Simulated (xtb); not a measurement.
CHCl3, charge -1, doublet, at the geometry of the source list (a state made from the parent by changing its charge; the spin is typed, not shown lowest). Base run: GFN2-xTB run with xtb.

Input for xtb:
```
$ xtb mol.xyz --gfn 2 --chrg -1 --uhf 1 --json

# file mol.xyz
5

Cl    -0.80000000     1.48110000    -0.43510000
C      0.00290000     0.00110000     0.11580000
Cl    -0.90250000    -1.42970000    -0.40560000
Cl     1.66890000    -0.06370000    -0.48340000
H      0.03060000     0.01120000     1.20840000
```

The base run was repeated with changes; each row names its change, and settings that it needs were set with it.

| change | ΔE vs base (mEh) | SCF cycles |
|---|---|---|
| base | 0.000 | 12 |
| etemp = 1000 | 0.000 | 12 |
| acc = 0.0001 | 0.000 | 18 |
| etemp = 3000 | -0.699 | 12 |
| acc = 0.1 | 0.000 | 14 |
| alpb = ether | -69.354 | 12 |

ALPB and GBSA are two models with their own fitted parameters for each solvent, which aren't always the measured dielectric constant.
